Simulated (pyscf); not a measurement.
Optimised with ωB97X-D3(BJ)/def2-SVP in PySCF. MP2 and CC: frozen core, UHF for open shells. ΔMP2 is the change of the MP2 total energy from the triple- to the quadruple-zeta basis.

### Question
PBE/def2-TZVP puts the barrier of H₂O (SMILES O) + F–B(Cl)–Cl (SMILES FB(Cl)Cl) → HO–B(Cl)–Cl (SMILES OB(Cl)Cl) + HF (SMILES F) (four-centre exchange; singlet surface; H–O, B–F broken, B–O, F–H formed) at 61.2 kJ/mol and the reaction energy at +4.7 kJ/mol, from the separated reactants. What do r²SCAN/def2-TZVP, B3LYP-D3(BJ)/def2-TZVP, CCSD(T)/def2-TZVPP + ΔMP2(QZVPP) give on the same structures?

### Answer
r²SCAN: ΔE‡ = 63.1 kJ/mol, ΔE = +5.5 kJ/mol; B3LYP-D3(BJ): ΔE‡ = 77.9 kJ/mol, ΔE = +3.7 kJ/mol; CCSD(T): ΔE‡ = 80.9 kJ/mol, ΔE = +1.3 kJ/mol. PBE's barrier lies under all of them, by 1.9 to 19.8 kJ/mol. Its reaction energy lies between those of r²SCAN and B3LYP-D3(BJ), and above that of CCSD(T). On the reactant side the descent ends in an adduct with a B–O contact, 37.6 kJ/mol under the separated species and 108.4 kJ/mol under the saddle at ωB97X-D3(BJ)/def2-TZVP. What is counted as formed (B–O) is already present as a longer contact in the reactant adduct; forming that adduct is a step of its own. At ωB97X-D3(BJ) the barrier from the zero used here is 70.8 kJ/mol. One saddle was located; it need not be the lowest between these sides. The CCSD(T) − MP2 part came from the unnamed code, without density fitting, on the same reference.
